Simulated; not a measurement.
Reactions of C$_{2}$H$_{3}$NO$_{2}$, SMILES `NC(=O)C=O`.

Computed with an electronic-structure code on PBE0-D4/def2-TZVP structures; ΔE is electronic, products minus reactants. CCSD(T)/CBS adds triple-zeta CCSD(T) − MP2 to the extrapolated MP2 energy (def2 sets, frozen cores). This one scheme is used for every species. Functionals use def2-TZVPP. B3LYP here is the variant with VWN-RPA as its local correlation; programs differ in this. One conformer a species, not always the lowest.

```
                                       reaction  B2PLYP (kcal/mol)  ωB97X-V (kcal/mol)  B3LYP-D4 (kcal/mol)  CCSD(T)/CBS(def2) (kcal/mol)
`NC(=O)C=O` + `CC(C)F` → `CC(C)(F)C=O` + `NC=O`                2.2                 1.4                  1.9                           1.3
      `NC(=O)C=O` + `CCl` → `NC(=O)CCl` + `C=O`                5.3                 4.8                  4.9                           4.4
      `NC(=O)C=O` + CH₃NH₂ → `CNC(N)=O` + `C=O`               -3.9                -4.8                 -4.3                          -4.0
            `NC(=O)C=O` + H₂O → `O=CO` + `NC=O`              -10.0                -9.9                 -9.9                          -6.8
```

Largest T1 diagnostic: 0.016, for `NC(=O)C=O`.

Wall times of runs on species here (3 to 13 atoms): PBE0-D4/def2-TZVPP single point (11 runs), 0.2 to 4.4 s each; PBE0-D4/def2-TZVP vibrational analysis (10 runs), 0.8 s to 3.4 min each. They ran on 2 to 4 threads of various AMD EPYC and Arm Neoverse processors (where recorded). Some hosts were shared with other jobs. The program was a development build.
